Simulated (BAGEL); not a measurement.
# A workflow on BSiH5 (boranylsilane)

Aim: a single-point energy (HF/def2-SVP), then a single-point energy (NEVPT2(2,2)/def2-SVP), then a single-point energy (CASPT2(2,2)/def2-SVP) of BSiH5 (boranylsilane). 

Program for the calculation: BAGEL 1.2.2.

1 further run of the same task is left out (set aside as unsound or not needed).

**1. Starting point**

BSiH5 has 7 atoms, charge 0, and is taken as a singlet. SMILES: `B[SiH3]`. The B1–H4 distance was set to 1.912 Å, away from the relaxed value. At this shape a bond of the SMILES string is far longer than usual.

Bond lengths: B1–Si2 2.010 Å, B1–H3 1.196 Å, Si2–H5 1.492 Å, Si2–H6 1.492 Å, Si2–H7 1.487 Å. Angles: B1–Si2–H5 108.8°, B1–Si2–H6 108.8°, B1–Si2–H7 115.1°, Si2–B1–H3 118.9°, H5–Si2–H6 107.3°, H5–Si2–H7 108.3°, H6–Si2–H7 108.3°. A long bond or contact: B1–H4 1.912 Å.

**2. A single-point energy at HF/def2-SVP (density fitting with svp-jkfit) (run 1)**

Input file calc.json:

```json
{ "bagel": [

{
  "title": "molecule",
  "basis": "svp",
  "df_basis": "svp-jkfit",
  "geometry": [
    { "atom": "B", "xyz": [    -1.15834164,    -1.43788127,     0.23742330 ] },
    { "atom": "Si", "xyz": [    -0.90833088,     2.29300502,    -0.42927208 ] },
    { "atom": "H", "xyz": [    -3.20453709,    -2.38576789,     0.39956180 ] },
    { "atom": "H", "xyz": [     1.71284776,    -3.59520395,     0.63381414 ] },
    { "atom": "H", "xyz": [    -2.24077677,     2.87522964,    -2.84566487 ] },
    { "atom": "H", "xyz": [    -2.25513869,     3.67515071,     1.62693892 ] },
    { "atom": "H", "xyz": [     1.70969570,     3.30117391,    -0.60123715 ] }
  ]
},

{
  "title": "hf"
},

{
  "title": "print",
  "file": "orbitals.molden",
  "orbitals": true
}

]}
```

On the command line:

```sh
BAGEL_NUM_THREADS=1 BAGEL calc.json > calc.out
```

Output:

```text
* using 1 threads per process

  ===============================================================
  ===============================================================

  *** Geometry ***

  { "atom" : "B", "xyz" : [     -1.158342,     -1.437881,      0.237423 ] },
  { "atom" : "Si", "xyz" : [     -0.908331,      2.293005,     -0.429272 ] },
  { "atom" : "H", "xyz" : [     -3.204537,     -2.385768,      0.399562 ] },
  { "atom" : "H", "xyz" : [      1.712848,     -3.595204,      0.633814 ] },
  { "atom" : "H", "xyz" : [     -2.240777,      2.875230,     -2.845665 ] },
  { "atom" : "H", "xyz" : [     -2.255139,      3.675151,      1.626939 ] },
  { "atom" : "H", "xyz" : [      1.709696,      3.301174,     -0.601237 ] },

  Number of auxiliary basis functions:      293

  Since a DF basis is specified, we compute 2- and 3-index integrals:
    o Being stored without compression. Storage requirement is 0.008 GB

  Number of basis functions:       57
  Number of electrons      :       24

    * METHOD: MOLECULE                             0.07

  *** RHF ***

  === Nuclear Repulsion ===
    46.1610509650

      * DIIS with orbital gradients will be used.

  === RHF iteration (svp) ===
      0       -316.23118514          0.01030099           0.01
      1       -316.27412368          0.00315352           0.01
      2       -316.27889664          0.00054097           0.01
      3       -316.27903025          0.00012024           0.01
      4       -316.27904003          0.00002390           0.01
      5       -316.27904035          0.00000577           0.01
      6       -316.27904037          0.00000180           0.01
      7       -316.27904037          0.00000037           0.01
      8       -316.27904037          0.00000009           0.01
      9       -316.27904037          0.00000002           0.01
     10       -316.27904037          0.00000001           0.01
    * SCF iteration converged.

    * Permanent dipole moment:
           (    0.398477,    -0.215718,     0.039988) a.u.

    * METHOD: HF                                   0.15

    * METHOD: PRINT                                0.01

  ===============================================================
```

Wall time 0.4 s (1 thread of Intel Xeon Platinum 8488C (Sapphire Rapids), shared host); peak memory 0.15 GiB.

**3. A single-point energy at NEVPT2(2,2)/def2-SVP (density fitting with svp-jkfit) (run 2)**

Input file input.json:

```json
{ "bagel": [

{
  "title": "molecule",
  "basis": "svp",
  "df_basis": "svp-jkfit",
  "angstrom": false,
  "geometry": [
    { "atom": "B", "xyz": [    -1.15834164,    -1.43788127,     0.23742330 ] },
    { "atom": "Si", "xyz": [    -0.90833088,     2.29300502,    -0.42927208 ] },
    { "atom": "H", "xyz": [    -3.20453709,    -2.38576789,     0.39956180 ] },
    { "atom": "H", "xyz": [     1.71284776,    -3.59520395,     0.63381414 ] },
    { "atom": "H", "xyz": [    -2.24077677,     2.87522964,    -2.84566487 ] },
    { "atom": "H", "xyz": [    -2.25513869,     3.67515071,     1.62693892 ] },
    { "atom": "H", "xyz": [     1.70969570,     3.30117391,    -0.60123715 ] }
  ]
},

{ "title": "hf" },

{ "title": "casscf", "nstate": 1, "nact": 2, "nclosed": 11, "active": [12, 14], "maxiter": 200, "natocc": true },

{ "title": "nevpt2", "nstate": 1, "nact": 2, "nclosed": 11, "active": [12, 14], "maxiter": 200, "natocc": true, "ncore": 6 },

{ "title": "print", "file": "orbitals.molden", "orbitals": true }

]}
```

On the command line:

```sh
BAGEL_NUM_THREADS=1 BAGEL input.json > input.out
```

Output:

```text
* using 1 threads per process

  ===============================================================
  ===============================================================

  *** Geometry ***

  { "atom" : "B", "xyz" : [     -1.158342,     -1.437881,      0.237423 ] },
  { "atom" : "Si", "xyz" : [     -0.908331,      2.293005,     -0.429272 ] },
  { "atom" : "H", "xyz" : [     -3.204537,     -2.385768,      0.399562 ] },
  { "atom" : "H", "xyz" : [      1.712848,     -3.595204,      0.633814 ] },
  { "atom" : "H", "xyz" : [     -2.240777,      2.875230,     -2.845665 ] },
  { "atom" : "H", "xyz" : [     -2.255139,      3.675151,      1.626939 ] },
  { "atom" : "H", "xyz" : [      1.709696,      3.301174,     -0.601237 ] },

  Number of auxiliary basis functions:      293

  Since a DF basis is specified, we compute 2- and 3-index integrals:
    o Being stored without compression. Storage requirement is 0.008 GB

  Number of basis functions:       57
  Number of electrons      :       24

    * METHOD: MOLECULE                             0.06

  *** RHF ***

  === Nuclear Repulsion ===
    46.1610509650

      * DIIS with orbital gradients will be used.

  === RHF iteration (svp) ===
      0       -316.23118514          0.01030099           0.01
      1       -316.27412368          0.00315352           0.01
      2       -316.27889664          0.00054097           0.01
      3       -316.27903025          0.00012024           0.01
      4       -316.27904003          0.00002390           0.01
      5       -316.27904035          0.00000577           0.01
      6       -316.27904037          0.00000180           0.01
      7       -316.27904037          0.00000037           0.01
      8       -316.27904037          0.00000009           0.01
      9       -316.27904037          0.00000002           0.01
     10       -316.27904037          0.00000001           0.01
    * SCF iteration converged.

    * Permanent dipole moment:
           (    0.398477,    -0.215718,     0.039988) a.u.

    * METHOD: HF                                   0.14

  ---------------------------
      CASSCF calculation
  ---------------------------

    ==== Active orbitals : =====
         Orbital 12
         Orbital 14
    ============================

    * nstate   :      1
    * nclosed  :     11
    * nact     :      2
    * nvirt    :     44
  === CASSCF iteration (svp) ===

    * Using the second-order algorithm

      0  0      -316.28898442     2.25e-03      0.00

      1  0      -316.30398196     2.41e-03      0.06

      2  0      -316.31157048     9.24e-04      0.07

      3  0      -316.31195981     2.59e-04      0.06

      4  0      -316.31197479     6.59e-05      0.06

      5  0      -316.31197552     1.62e-05      0.06

      6  0      -316.31197556     3.96e-06      0.06

      7  0      -316.31197557     9.58e-07      0.07

      8  0      -316.31197557     2.31e-07      0.06

      9  0      -316.31197557     5.57e-08      0.06

     10  0      -316.31197557     1.34e-08      0.04

     11  0      -316.31197557     3.23e-09      0.04

    * Second-order optimization converged. *

     guess   0:   closed 1.                   open ..

  === FCI iteration ===

      0  0      -316.27732088     7.49e-02      0.00
      1  0      -316.31186535     3.61e-03      0.00
      2  0 *    -316.31197557     8.05e-16      0.00

     * ci vector, state   0, <S^2> = 0.0000
       2.     0.9742461357
       .2    -0.2254871770

    * METHOD: CASSCF                               0.67

    * freezing 6 orbitals

  === DF-NEVPT2 calculation ===

    * 3-index integral transformation done
    * assembly done

      NEVPT2 correlation energy:   -0.1682638845      0.03

          (+0)     -0.1414240634
          (+0)'    -0.0058748455
          (+1)     -0.0033038429
          (+1)'    -0.0000000000
          (+2)     -0.0001954631
          (-1)     -0.0125042041
          (-1)'     0.0000000000
          (-2)     -0.0049614656

      NEVPT2 total energy:       -316.4802394504

    * METHOD: NEVPT2                               0.06

    * METHOD: PRINT                                0.01

  ===============================================================
```

It took 1.1 s on 1 thread of Intel Xeon Platinum 8488C (Sapphire Rapids), shared host; peak memory 0.15 GiB.

**4. The energy at CASPT2(2,2)/def2-SVP (density fitting with svp-jkfit) (run 3)**

Input file input.json:

```json
{ "bagel" : [

{
  "title" : "molecule",
  "basis" : "svp",
  "df_basis" : "svp-jkfit",
  "geometry" : [
    { "atom" : "B", "xyz" : [    -1.15834164,    -1.43788127,     0.23742330 ] },
    { "atom" : "Si", "xyz" : [    -0.90833088,     2.29300502,    -0.42927208 ] },
    { "atom" : "H", "xyz" : [    -3.20453709,    -2.38576789,     0.39956180 ] },
    { "atom" : "H", "xyz" : [     1.71284776,    -3.59520395,     0.63381414 ] },
    { "atom" : "H", "xyz" : [    -2.24077677,     2.87522964,    -2.84566487 ] },
    { "atom" : "H", "xyz" : [    -2.25513869,     3.67515071,     1.62693892 ] },
    { "atom" : "H", "xyz" : [     1.70969570,     3.30117391,    -0.60123715 ] }
  ]
},

{ "title" : "hf" },

{ "title" : "casscf", "nstate" : 1, "nact" : 2, "nclosed" : 11, "active" : [12, 14], "maxiter" : 200, "natocc" : true },

{ "title" : "print", "file" : "orbitals.molden", "orbitals" : true },

{ "title" : "smith", "method" : "caspt2", "ms" : true, "xms" : true, "sssr" : true, "shift" : 0.2, "shift_imag" : true, "ncore" : 6 }

]}
```

On the command line:

```sh
BAGEL_NUM_THREADS=1 BAGEL input.json > input.out
```

Output:

```text
* using 1 threads per process

  ===============================================================
  ===============================================================

  *** Geometry ***

  { "atom" : "B", "xyz" : [     -1.158342,     -1.437881,      0.237423 ] },
  { "atom" : "Si", "xyz" : [     -0.908331,      2.293005,     -0.429272 ] },
  { "atom" : "H", "xyz" : [     -3.204537,     -2.385768,      0.399562 ] },
  { "atom" : "H", "xyz" : [      1.712848,     -3.595204,      0.633814 ] },
  { "atom" : "H", "xyz" : [     -2.240777,      2.875230,     -2.845665 ] },
  { "atom" : "H", "xyz" : [     -2.255139,      3.675151,      1.626939 ] },
  { "atom" : "H", "xyz" : [      1.709696,      3.301174,     -0.601237 ] },

  Number of auxiliary basis functions:      293

  Since a DF basis is specified, we compute 2- and 3-index integrals:
    o Being stored without compression. Storage requirement is 0.008 GB

  Number of basis functions:       57
  Number of electrons      :       24

    * METHOD: MOLECULE                             0.10

  *** RHF ***

[... 11 lines left out ...]
    * SCF iteration converged.
[... 1 line left out ...]
    * Permanent dipole moment:
[... 27 lines left out ...]
    * Second-order optimization converged. *
[... 9 lines left out ...]
     * ci vector, state   0, <S^2> = 0.0000
[... 16 lines left out ...]
    * Zeroth order energy : state  0       -0.7073707857

    * CASPT2 iteration is performed using orthogonal basis

      -------------------------------------------  CASPT2 iteration  ---------------------------------------------------
       #      aibj      arbs      arbi      airj      risj      airs      arst      rist         Etot      error   time
      ------------------------------------------------------------------------------------------------------------------

       0  -0.14064  -0.00607  -0.01293  -0.00369  -0.00031  -0.00531  -0.00000  -0.00000   -0.1689310  0.0011647   0.02
       1  -0.14071  -0.00609  -0.01295  -0.00374  -0.00032  -0.00541   0.00000  -0.00000   -0.1692304  0.0001852   0.01
       2  -0.14072  -0.00609  -0.01296  -0.00374  -0.00032  -0.00541  -0.00000  -0.00000   -0.1692382  0.0000343   0.01
       3  -0.14071  -0.00609  -0.01296  -0.00374  -0.00033  -0.00541  -0.00000  -0.00000   -0.1692384  0.0000062   0.02
       4  -0.14071  -0.00609  -0.01296  -0.00374  -0.00033  -0.00541   0.00000  -0.00000   -0.1692384  0.0000009   0.02

      ------------------------------------------------------------------------------------------------------------------

    * CASPT2 energy : state  0     -316.4826994489
        w/o shift correction       -316.4812139911
        reference weight              0.9308962612

    * METHOD: SMITH                                0.11

  ===============================================================
```

It took 1.2 s on 1 thread of Intel Xeon Platinum 8488C (Sapphire Rapids), shared host; peak memory 0.15 GiB.

**5. Results**

| quantity | value |
| --- | --- |
| run 1, HF/def2-SVP: total energy | -316.27904 Eh |
| run 1, HF/def2-SVP: dipole moment | 1.16 D |
| run 1, HF/def2-SVP: HOMO energy | -10.39 eV |
| run 1, HF/def2-SVP: LUMO energy | 0.86 eV |
| run 1, HF/def2-SVP: HOMO–LUMO gap | 11.26 eV |
| run 2, NEVPT2(2,2)/def2-SVP: total energy | -316.48024 Eh |
| run 3, CASPT2(2,2)/def2-SVP: total energy | -316.48270 Eh |
